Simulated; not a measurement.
Starting geometry of a relaxation: PH3, start shape: trigonal planar.

```xyz
4

P      0.0000     0.0000     0.0000
H      1.3825     0.0000     0.0000
H     -0.6913     1.1973     0.0000
H     -0.6913    -1.1973     0.0000
```
Charge 0, spin multiplicity 1.

### Question
Describe the outcome of relaxing it with frozen-core CCSD(T)/def2-TZVP, restricted.

### Answer
After 3 energy evaluations the energy has fallen by 0.000 eV and the intended bonds are there, in a shape that is trigonal planar. The end point (D3h): first-order saddle, 1115i cm⁻¹. The lowest imaginary mode moves mainly H2, H3, H4. The symmetry of the start probably held the run here.
Pushed off the saddle, the structure relaxes by a further 1.49 eV and now the bonds are those of the previous point, in a shape that is pyramidal, angles summing to 281° (now against before: sorted bond angles differing by up to 26°). The end point (C3v): minimum.

Final geometry:
Bonds (Å): P1–H2 1.417, P1–H3 1.417, P1–H4 1.417; angles (°): H2–P1–H3 93.6, H2–P1–H4 93.6, H3–P1–H4 93.6.

Bonds are judged by distance (1.2 times the sum of covalent radii, 1.32 for bridging hydrogen, 1.5 where pieces are held stiffly; atoms across a flat four-ring of two O, N, S or halogen bridges, and doubly bridged s-block atoms, are not joined).
